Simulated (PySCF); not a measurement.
# CH₇PSi: NMR shifts and electronic excitations

Aim: predict the NMR shifts and electronic excitations of CH₇PSi (`C[SiH2]P`).

Computed with PySCF 2.14.0, with density-fitted response routines of our own, on a single molecule in the gas phase. Atoms count from 0, in the outputs and in this text.

## Step 1: The molecule as given

10 atoms, charge 0, multiplicity 1; geometry from: GFN2-xTB, normal-mode sample at 300 K. It lies 1.64 eV above the xTB minimum.

Bonds of the start (Å): C0–Si1 1.90, Si1–P2 2.22, C0–H3 1.25, C0–H4 1.28, C0–H5 1.31, Si1–H6 1.44, Si1–H7 1.48, P2–H8 1.43, P2–H9 1.42.

## Step 2: NMR shieldings: PBE0/pcSseg-1

What the job is given:

```
{"job": {"kind": "nmr", "xc": "PBE0", "basis": "pcSseg-1"}, "charge": 0, "multiplicity": 1}
C     -1.237810     0.715111     0.495817
Si     0.053099    -0.673459     0.412921
P      1.906332     0.340316    -0.285892
H     -0.881742     1.611866    -0.306602
H     -2.413889     0.312710     0.202545
H     -1.170140     1.045941     1.762893
H     -0.633035    -1.620524    -0.421174
H      0.090075    -1.462457     1.667798
H      1.446780     0.447038    -1.631086
H      2.617603    -0.861511    -0.517321
```

Method: GIAO PBE0/pcSseg-1 NMR shielding, non-relativistic, gas phase.

What it wrote:

```text
coarse grid: 8680 points
cycle   1  E = -672.7361069036  dE = -2.749e-01  |g| = 2.161e-01  |ddm| = 2.562e+00
cycle   2  E = -672.7318225025  dE =  4.284e-03  |g| = 2.533e-01  |ddm| = 4.416e-01
cycle   3  E = -672.7497408275  dE = -1.792e-02  |g| = 3.361e-02  |ddm| = 2.342e-01
cycle   4  E = -672.7500482705  dE = -3.074e-04  |g| = 8.101e-03  |ddm| = 4.408e-02
cycle   5  E = -672.7500647160  dE = -1.645e-05  |g| = 2.319e-03  |ddm| = 1.443e-02
cycle   6  E = -672.7500661510  dE = -1.435e-06  |g| = 4.603e-04  |ddm| = 4.419e-03
final grid: 72664 points
cycle   7  E = -672.7681841713  dE = -1.032e-05  |g| = 2.878e-03  |ddm| = 1.579e-02
cycle   8  E = -672.7681824215  dE =  1.750e-06  |g| = 3.835e-03  |ddm| = 6.607e-03
cycle   9  E = -672.7681864702  dE = -4.049e-06  |g| = 3.072e-04  |ddm| = 3.527e-03
cycle  10  E = -672.7681864927  dE = -2.250e-08  |g| = 7.785e-05  |ddm| = 4.683e-04
cycle  11  E = -672.7681864942  dE = -1.532e-09  |g| = 1.511e-05  |ddm| = 1.140e-04
cycle  12  E = -672.7681864943  dE = -7.026e-11  |g| = 3.228e-06  |ddm| = 2.964e-05
converged SCF energy = -672.7681864943

GIAO shielding tensors (ppm)
atom      isotropic    diamagn.    paramagn.     s11        s22        s33       span
  0 C      151.298     254.401    -103.103    136.931    148.604    168.359     31.428
  1 Si     398.315     880.996    -482.680    359.270    369.637    466.039    106.769
  2 P      614.029     967.209    -353.180    534.868    598.048    709.170    174.302
  3 H       27.231      27.471      -0.240     23.085     27.875     30.733      7.648
  4 H       26.190      25.742       0.448     22.635     23.828     32.108      9.472
  5 H       25.499      24.901       0.598     21.922     23.945     30.630      8.708
  6 H       27.188      30.902      -3.714     23.297     25.794     32.473      9.176
  7 H       27.148      29.425      -2.277     23.884     25.165     32.397      8.513
  8 H       29.833      29.770       0.063     24.717     27.174     37.607     12.890
  9 H       29.760      28.949       0.812     24.440     26.085     38.756     14.316
```

Run time: 9.4 s. Hardware: 1 thread, shared host.

Shifts follow as δ = σ(reference) − σ, with reference shieldings (ppm) from runs at the same level and on the same kind of geometry: 1H TMS 31.72, 13C TMS 186.9, 29Si TMS 349.2, 31P H3PO4 318.4. The references are single molecules in the gas phase. Each atom is listed at this fixed geometry, with no averaging over motion; a spectrum would average atoms that exchange fast.

```
atoms                               environment  σ (ppm)  δ (ppm)
   C0                methyl carbon bonded to Si    151.3     35.6
   H5  hydrogen on a methyl carbon bonded to Si    25.50     6.22
   H4  hydrogen on a methyl carbon bonded to Si    26.19     5.53
   H7      hydrogen on a silicon bonded to C, P    27.15     4.57
   H6      hydrogen on a silicon bonded to C, P    27.19     4.53
   H3  hydrogen on a methyl carbon bonded to Si    27.23     4.49
   H9     hydrogen on a phosphorus bonded to Si    29.76     1.96
   H8     hydrogen on a phosphorus bonded to Si    29.83     1.88
  Si1               silicon bonded to C, P, 2 H    398.3    -49.2
   P2              phosphorus bonded to Si, 2 H    614.0   -295.7
```

The run also stored atomic charges by several schemes (e):

```
atoms  Mulliken    IAO  Hirshfeld  ESP fit
   C0     -0.71  -0.60      -0.19    -0.83
  Si1      0.46   0.58       0.26     0.66
   P2     -0.24  -0.10      -0.01    -0.34
```

Mayer bond orders: C0–Si1 0.90, Si1–P2 1.00.

## Step 3: Excited states and response: CAM-B3LYP/def2-SVPD

The job, as its differences from that of step 2:

```diff
@@ -1,2 +1,2 @@
-{"job": {"kind": "nmr", "xc": "PBE0", "basis": "pcSseg-1"}, "charge": 0, "multiplicity": 1}
+{"job": {"kind": "uv", "xc": "CAM-B3LYP", "basis": "def2-SVPD", "nstates": 5, "ntriplets": 2}, "charge": 0, "multiplicity": 1}
 C     -1.237810     0.715111     0.495817
```

Level: TDDFT CAM-B3LYP/def2-SVPD, vertical, gas phase, core orbitals frozen in the response.

What it wrote:

```text
coarse grid: 8680 points
cycle   1  E = -672.7689274724  dE = -3.223e-01  |g| = 1.761e-01  |ddm| = 3.012e+00
cycle   2  E = -672.7768958591  dE = -7.968e-03  |g| = 1.213e-01  |ddm| = 4.283e-01
cycle   3  E = -672.7809079467  dE = -4.012e-03  |g| = 3.536e-02  |ddm| = 1.659e-01
cycle   4  E = -672.7812790286  dE = -3.711e-04  |g| = 7.926e-03  |ddm| = 5.442e-02
cycle   5  E = -672.7813026706  dE = -2.364e-05  |g| = 1.757e-03  |ddm| = 1.701e-02
cycle   6  E = -672.7813040346  dE = -1.364e-06  |g| = 3.635e-04  |ddm| = 4.334e-03
final grid: 72664 points
cycle   7  E = -672.8644221214  dE = -8.492e-06  |g| = 8.275e-04  |ddm| = 2.340e-02
cycle   8  E = -672.8644222383  dE = -1.169e-07  |g| = 6.858e-04  |ddm| = 2.745e-03
cycle   9  E = -672.8644223657  dE = -1.274e-07  |g| = 1.332e-04  |ddm| = 7.477e-04
cycle  10  E = -672.8644223722  dE = -6.548e-09  |g| = 2.947e-05  |ddm| = 2.946e-04
cycle  11  E = -672.8644223726  dE = -3.383e-10  |g| = 6.499e-06  |ddm| = 6.314e-05
converged SCF energy = -672.8644223726

Static polarisability (au): isotropic 73.068, principal 64.012 69.428 85.764

Singlet excitations
state   eV       nm        f      main configurations
  1   6.5270    190.0   0.04319   H->L+1 0.75, H->L+2 0.12
  2   6.7690    183.2   0.03846   H->L 0.80
  3   7.0774    175.2   0.06818   H-1->L 0.36, H->L+2 0.30, H->L+3 0.13
  4   7.3128    169.5   0.07066   H-1->L 0.56, H->L+3 0.13, H->L+2 0.11
  5   7.5721    163.7   0.04170   H->L+3 0.39, H-1->L+1 0.20, H->L+2 0.11

Triplet excitations (Tamm-Dancoff, eV): 5.6649 5.7818
```

Wall time 9.5 s (1 thread, shared host).

The orbitals next to the gap, with their largest atomic shares:

```csv
orbital,eV,atoms
HOMO−3,-10.81,"P2 29 %, C0 20 %, Si1 15 %"
HOMO−2,-10.65,"Si1 32 %, H7 28 %, C0 19 %"
HOMO−1,-9.67,"C0 35 %, Si1 25 %, P2 10 %"
HOMO,-8.97,"P2 63 %, Si1 15 %, H8 7 %"
LUMO,0.73,"Si1 27 %, C0 17 %, P2 16 %"
LUMO+1,1.06,"P2 35 %, Si1 26 %, H8 17 %"
LUMO+2,1.60,"P2 34 %, Si1 25 %, H9 18 %"
```

With each of the 5 states as a Gaussian band of 0.4 eV half-width at 1/e, the curve within the window shown has maxima at 172 nm (ε 6,500) L/(mol cm). Beyond the last state computed it falls off for lack of states. The curve at chosen wavelengths:

```tsv
nm	ε (L/mol/cm)
157	1421
159	2207
161	3125
163	4083
165	4974
167	5701
169	6196
171	6433
173	6428
175	6232
177	5910
179	5524
181	5117
184	4499
186	4078
188	3639
190	3180
192	2708
194	2239
196	1793
198	1389
200	1041
202	754
204	529
206	359
208	237
```

Ground-state properties from the same run:

```
           property  computed
  dipole moment (D)      0.41
polarisability (Å³)     10.83
 HOMO–LUMO gap (eV)      9.71
      −ε(HOMO) (eV)      8.97
```

## Step 4: What came out

```
                                quantity                                         value
  13C shifts against TMS (PBE0/pcSseg-1)                                      35.6 ppm
   1H shifts against TMS (PBE0/pcSseg-1)  6.22, 5.53, 4.57, 4.53, 4.49, 1.96, 1.88 ppm
 29Si shifts against TMS (PBE0/pcSseg-1)                                     -49.2 ppm
31P shifts against H3PO4 (PBE0/pcSseg-1)                                    -295.7 ppm
    lowest singlet (CAM-B3LYP/def2-SVPD)                   6.53 eV (190 nm), f = 0.043
brightest single state of those computed                   state 4, 7.31 eV, f = 0.071
                          lowest triplet                                       5.66 eV
```

**Reading.** Shifts at one fixed geometry are not the observed spectrum, which averages over the motion. At PBE0/pcSseg-1: The largest span, 174 ppm, is at P2, where the paramagnetic term is -353 ppm. The first singlet state (HOMO→LUMO+1 0.75, HOMO→LUMO+2 0.12) lies at 6.53 eV and is weak; of the 5 states computed, the strongest absorption comes from state 4 at 7.31 eV. The lowest triplet lies 0.86 eV below the lowest singlet (triplets in Tamm-Dancoff, singlets in full TDDFT).
